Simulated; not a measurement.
A made-up structure of CH$_{2}$NS$_{2}$ (charge -1), closed shell:

N1  (-0.638, 0.414, 0.190)
C2  (1.461, -0.788, 1.162)
S3  (0.535, -0.209, -0.136)
S4  (0.989, -0.318, -2.183)
H5  (-0.970, 0.300, 1.133)
H6  (-1.290, 0.581, -0.559)
(Å)

It is relaxed with PBE-D4/def2-SVPD and then PBE0-D4/def2-TZVPD. Atoms count as bonded within 1.22 times the sum of their covalent radii (H–H: 0.88 Å). The end point is not checked to be a true minimum.

(1) Does its bonding change? (Judge from chemistry; the calculation decides.)

## Answers

(1) By the calculation: No: no bond forms or breaks.

Where it ends: The first stage lowers the energy by 3.82 eV in 11 steps. It ends as CH₂NS₂ ([C][S]([NH2])[S]), total charge -1:
```csv
atom,x (Å),y (Å),z (Å)
N1,-0.6908,0.6630,0.1645
C2,1.5438,-0.8947,1.1483
S3,0.7752,-0.3072,-0.0539
S4,0.8585,-0.2499,-2.0750
H5,-1.0916,0.3251,1.0355
H6,-1.3079,0.4426,-0.6127
```

Labels in which every atom is bracketed show which atoms are joined, not bond orders.

For scale, one of the runs: PBE0-D4/def2-TZVPD relaxation, 184 basis functions, launched by `dft run in.yaml --threads 2 --pin off --events-out ev --progress --plain --max-ram 4352MiB`. The run took about 47 s on 2 CPU threads of an Arm Neoverse V2 (shared host).
